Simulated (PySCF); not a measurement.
**Structure elucidation problem**

An unknown has the formula C$_{4}$H$_{4}$O$_{2}$. Its calculated NMR data are:

1H NMR (500 MHz, computed): δ 6.89 (d, J = 1.9 Hz, 2H), 5.71 (br s, 1H), 2.26 (t, J = 1.9 Hz, 1H).

13C{1H} NMR (computed): δ 179.9 (C), 111.6 (CH), 17.3 (CH).

PySCF 2.14 calculation with B3LYP/pcJ-1 coupling constants (without the spin–dipole term), shieldings: GIAO PBE0/pcSseg-1 and PBE0-D3(BJ)/def2-SVP structure; equivalent nuclei averaged, no solvent, one computed conformer, relativity neglected.

References, each an isolated molecule treated in the same way: 1H (σref 31.27) and 13C (σref 184.41) vs TMS.

Task: Choose the structure that fits.
A. O=C1C=CCO1
B. C#CC(=O)OC
C. C=C1CC(=O)O1
D. O=C(O)C1C=C1
E. O=C1CC=CO1

Result: D. 

1. The formula gives 3 degrees of unsaturation (1 ring in the answer).
2. 3 carbon signals for 4 carbons: some carbons are equivalent by symmetry or fast rotation.
3. Carbon types of the structure: 1 × C, 3 × CH, leaving 1 H on heteroatoms.
4. δC 179.9: carboxylic acid carbon; lone-pair donation from the attached heteroatom keeps it upfield of a ketone carbonyl.
5. δC 111.6: alkene CH; as expected for a trigonal carbon in a double bond.
6. δC 17.3: three-membered-ring carbon; carbons of three-membered rings are unusually shielded.
7. δH 6.89: hydrogen on an alkene CH; olefinic region.
8. δH 5.71: hydrogen on an acid hydroxyl oxygen; labile proton, position sensitive to the medium.

The others: C=C1CC(=O)O1 would give 4 carbon signals, not 3; O=C1CC=CO1 would give 4 carbon signals, not 3; C#CC(=O)OC would give 4 carbon signals, not 3; O=C1C=CCO1 would give 4 carbon signals, not 3.

Exchangeable OH/NH protons stand at their gas-phase positions; hydrogen bonding in a real sample shifts them, mostly to higher δ. Multiplet labels drop couplings under 1 Hz and merge nearly equal ones. Unscaled 3J(H,H) at this level run about 10 % above measured values. Shifts are as computed. Against solution values, carbons near 30 ppm lie about +2 ppm off and those near 130 ppm about +5 ppm. Of 1211 compounds with measured shifts, 218 miss one by over three times the rms of a fit or turn the order of signals round; such compounds aren't used in these exercises. The C=O carbon of an acid or of an amide with N–H lies up to 10 ppm further downfield in solution, through hydrogen bonding that the calculation lacks.

Wall time of the runs with 10 atoms in the input: PBE0/pcSseg-1 NMR shielding (4 runs), 4.3 to 12 s each; B3LYP/pcJ-1 indirect spin-spin coupling, 20 s. They ran on one thread (processor not recorded). The times give a sense of scale, and aren't a controlled comparison.
